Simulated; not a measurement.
Input file:

```yaml
crystal:
  periodic: [false, false, false]
  atoms:
    - {symbol: Al, position_ang: [0.000000, 0.000000, -0.119600]}
    - {symbol: P, position_ang: [0.000000, 0.000000, -2.263800]}
    - {symbol: H, position_ang: [0.000000, 0.000000, 2.383400]}
basis:
  gaussian: {orbitals: def2-SVPD}
magnetization: {spin_polarized: false, initial_magnetization: 1}
correlation: {active_space: {window: {electrons: 40, orbitals: 30}}}
```

```sh
$ dft run in.yaml --threads 1 --pin off --events-out ev --progress --plain --max-ram 2393MiB
```

Question: What does the program do with this input?

Answer: Stopped by an error. The input was made wrong on purpose (impossible active window), so the run isn't a sound calculation of what was asked.
```
506 factors; integrals over basis functions are off by at most 7.7e-4 eV
mean field evaluation 1: about -15860.9567 eV, gradient 9.8e0 eV
mean field evaluation 2: about -15860.9636 eV, gradient 9.8e0 eV
mean field evaluation 4: about -15861.6302 eV, gradient 1.8e0 eV
mean field evaluation 8: about -15861.6712 eV, gradient 2.9e-1 eV
mean field evaluation 16: about -15855.6556 eV, gradient 1.3e1 eV
mean field evaluation 32: about -15859.9014 eV, gradient 2.7e-3 eV
mean field evaluation 64: about -15860.1335 eV, gradient 2.0e-6 eV
mean field evaluation 96: about -15859.8978 eV, gradient 2.7e-6 eV
mean field evaluation 128: about -15861.6711 eV, gradient 2.9e-1 eV
mean field -15861.67347880 eV, -582.9057489174 hartree, gradient 5.5e-6 eV, S^2 0.750000; 7 other end points of the search recorded, 0 dependent functions left out
reference -15861.67347880 eV, -582.9057489174 hartree; 15, 14 occupied and 41, 42 virtual orbitals, 506 factors
Error: 40 electrons in 30 orbitals form no window around the highest filled level of the reference
```

Run time: the run behind this (3 atoms in its input) lasted 1.4 s of wall time on one thread of Arm Neoverse V2. The host was shared, and the program was a development build.
